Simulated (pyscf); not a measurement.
`[NH2][InH2]` → `[NH3]` + `[InH]` [singlet], a 1,1-elimination (singlet surface; In–N, H–In broken, H–N formed). PySCF, gas phase, ωB97X-D3(BJ)/def2-SVP geometries. Correlated levels are frozen-core, on RHF or UHF. ΔMP2 is the change of the MP2 total energy from the triple- to the quadruple-zeta basis. Energies in kcal/mol from the reactant's lowest minimum found.

Small-basis levels: PySCF, no dispersion term, spherical d functions. AM1 to PM7: differences of heats of formation from MOPAC. Cost: rough CPU time at the saddle relative to B3LYP/6-31G*+LANL2DZ, from one job on a shared machine.

| level | barrier | reaction energy | cost |
|---|---|---|---|
| HF/6-31G*+LANL2DZ | 73.3 | +1.6 | 0.1 |
| SVWN5/6-31G*+LANL2DZ | 44.9 | +16.0 | 0.6 |
| PBE/6-31G*+LANL2DZ | [?] | +11.9 | 1 |
| M06-2X/6-31G*+LANL2DZ | 59.2 | +12.2 | 2 |
| B3LYP/6-311+G**+LANL2DZ | 54.7 | +10.8 | 1 |
| PBE/def2-SVP | 40.7 | +1.4 | 3 |
| PM6 | [?] | -25.4 | – |
| CCSD(T)/def2-TZVPP + ΔMP2(QZVPP) | [?] | +3.4 | – |

**Question.** Complete the blanks.

**Answer.** 
- PBE/6-31G*+LANL2DZ, barrier: 47.3
- PM6, barrier: 42.8
- CCSD(T)/def2-TZVPP + ΔMP2(QZVPP), barrier: 50.7

Against the last row the barrier runs from -10.0 (PBE/def2-SVP) to +22.7 kcal/mol (HF/6-31G*+LANL2DZ). CCSD(T)/def2-TZVPP + ΔMP2(QZVPP) has limits of its own. On the product side the descent ends in a bound adduct (not fully relaxed), 12.6 kcal/mol under the separated species and 61.2 kcal/mol under the saddle at ωB97X-D3(BJ)/def2-TZVP. At ωB97X-D3(BJ) the barrier from the zero used here is 56.6 kcal/mol. One saddle was located; it need not be the lowest between these sides. The CCSD(T) − MP2 part came from the unnamed code, without density fitting, on the same reference. The frozen core leaves the outer d or s,p core shells of the metals and heavy elements correlated in the MP2 and CC values, and def2-TZVPP describes them poorly, which can shift differences by a few kcal/mol. Elements past Kr carry the def2 core potentials, without spin-orbit coupling.
